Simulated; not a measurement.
in.yaml

```yaml
crystal:
  periodic: [false, false, false]
  atoms:
    - {symbol: Li, position_ang: [0.000000, 0.000000, 0.000000]}
    - {symbol: H, position_ang: [0.000000, 0.000000, -3.933942]}
    - {symbol: H, position_ang: [0.000000, 0.000000, 3.933942]}
basis:
  gaussian: {orbitals: def2-mTZVP}
total_charge: 1
magnetization: {spin_polarized: true, initial_magnetization: 2}
hamiltonian: {pseudopotentials: {relativity: scalar}}
correlation: {method: ccsdt_q_b, electrons: outside_noble_gas}
output: {forces: true}
```

```sh
$ dft run in.yaml --threads 1 --pin off --events-out ev --progress --plain --max-ram 2393MiB
```

Log:

```
227 factors; integrals over basis functions are off by at most 2.4e-7 eV
mean field evaluation 1: about -224.0379 eV, gradient 2.3e0 eV
mean field evaluation 2: about -224.0379 eV, gradient 2.3e0 eV
mean field evaluation 4: about -224.1392 eV, gradient 5.3e-2 eV
mean field evaluation 8: about -224.1393 eV, gradient 2.5e-6 eV
mean field -224.13925299 eV, -8.2369656204 hartree, gradient 2.5e-6 eV, S^2 2.000000; 0 other end points of the search recorded, 0 dependent functions left out
1 core orbitals not correlated: weight in the atoms' cores, before any rotation towards them, 1.000 or more for the frozen orbitals, at most 0.000 for the correlated occupied ones
reference -224.13925299 eV, -8.2369656204 hartree; 2, 0 occupied and 11, 13 virtual orbitals, 227 factors
second order -0.00000090 eV of doubles, -0.00000000 eV of singles
cycle   1  -0.00000112 eV  change   -2.3e-7 eV  update   4.6e-5
cycle   2  -0.00000120 eV  change   -7.8e-8 eV  update   1.2e-5
cycle   3  -0.00000120 eV  change  -1.7e-10 eV  update   6.1e-7
cycle   4  -0.00000120 eV  change   1.1e-11 eV  update   5.9e-8
perturbative correction 0.00000000 eV, 0.0000000000 hartree
the calculation of the forces begins
mean field evaluation 16: about -224.1393 eV, gradient 2.5e-6 eV
Total energy: -224.13925419 eV, -8.2369656645 hartree
Relativity: scalar
Atom 0 at     0.000000     0.000000     0.000000 Å, force     0.000000    -0.000000    -0.000000 eV/Å
Atom 1 at     0.000000     0.000000    -3.933942 Å, force    -0.000000    -0.000000     0.008356 eV/Å
Atom 2 at     0.000000     0.000000     3.933942 Å, force     0.000000     0.000000    -0.008356 eV/Å
Dipole moment:     0.000000     0.000000    -0.000000 e Å
```

Forces (eV/Å):
```
Li   0.000  0.000  0.000
H    0.000  0.000  0.008
H    0.000  0.000 -0.008
```

Ran on 1 thread of Arm Neoverse V2, shared host: 0.78 s wall, 0.07 GiB peak host memory.
